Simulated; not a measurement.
Consider the hydrogenolysis of a C–C bond: `CC(C)S` + H₂ → `CCS` + CH₄.

Computed with an electronic-structure code on PBE0-D4/def2-TZVP structures; ΔE is electronic, products minus reactants. CBS: MP2 limit from def2 TZ/QZ plus the TZ coupled-cluster correction, frozen cores. This one scheme is used for every species. Functionals use def2-TZVPP. B3LYP here is the variant with VWN-RPA as its local correlation; programs differ in this. Each species was taken in one conformer, which may not be the lowest.

(1) Is it downhill or uphill in electronic energy at CCSD(T)/CBS, and by how much? (An estimate is asked.)

(2) What do these levels give: r2SCAN-D4, B3LYP-D4, r2SCANh-D4, PBE, r2SCAN, r2SCANh, r2SCAN0, MP2/def2-TZVPP, CCSD/def2-TZVPP, HF/def2-QZVPP, MP2/def2-QZVPP, SCS-MP2/def2-QZVPP? (Best estimate.)

(3) What do rigid-rotor, harmonic-oscillator terms from PBE0-D4/def2-TZVP frequencies (298.15 K, 1 bar) make of the CCSD(T)/CBS value? (An estimate is asked.)

Largest T1 diagnostic among the species: 0.009.

Answers

(1) Computed: Downhill: ΔE = -59.6 kJ/mol.

(2) Computed: r2SCAN-D4 -62.7, B3LYP-D4 -65.7, r2SCANh-D4 -63.5, PBE -67.7, r2SCAN -64.5, r2SCANh -65.4, r2SCAN0 -66.7, MP2/def2-TZVPP -55.8, CCSD/def2-TZVPP -65.6, HF/def2-QZVPP -84.8, MP2/def2-QZVPP -55.1, SCS-MP2/def2-QZVPP -60.3 kJ/mol.

(3) Computed: ΔZPE = +17.3 kJ/mol, ΔH = -44.3 kJ/mol, ΔS = 28 J/(mol·K), ΔG = -52.5 kJ/mol.

Leaving LDA and LC-ωPBE aside and taking each functional with its dispersion term where it has one, the values, not all of them listed here, spread over 14.5 kJ/mol, from BHLYP-D4 to revPBE-D4. LDA lies +13.0 kJ/mol from PBE without D4. The D4 term adds +10.8 kJ/mol with B3LYP and +5.8 kJ/mol with PBE0; it sums over pairs of atoms, weighted by their polarisabilities, and B3LYP, whose exchange is more repulsive, gets the larger term. In def2-TZVPP, CCSD(T) changes the Hartree–Fock value by +24.0 kJ/mol (the triples alone add +4.7 kJ/mol) and MP2 changes it by +29.0 kJ/mol.

Wall times of runs on species here (2 to 12 atoms): revPBE-D4/def2-TZVPP single point (4 runs), 0.1 to 1.3 s each; PBE0-D4/def2-TZVPP single point (4 runs), 0.05 to 1.8 s each; r2SCAN-D4/def2-TZVPP single point (4 runs), 0.2 to 2.6 s each; r2SCANh-D4/def2-TZVPP single point (4 runs), 0.2 to 2.8 s each; CCSD(T)/def2-TZVPP single point (4 runs), 0.1 to 59 s each; PBE0-D4/def2-TZVP vibrational analysis (4 runs), 0.15 to 93 s each. They ran on 2 to 4 threads of Intel Xeon Platinum 8259CL (where recorded). Some hosts were shared, so the times are rough. The program was a development build.
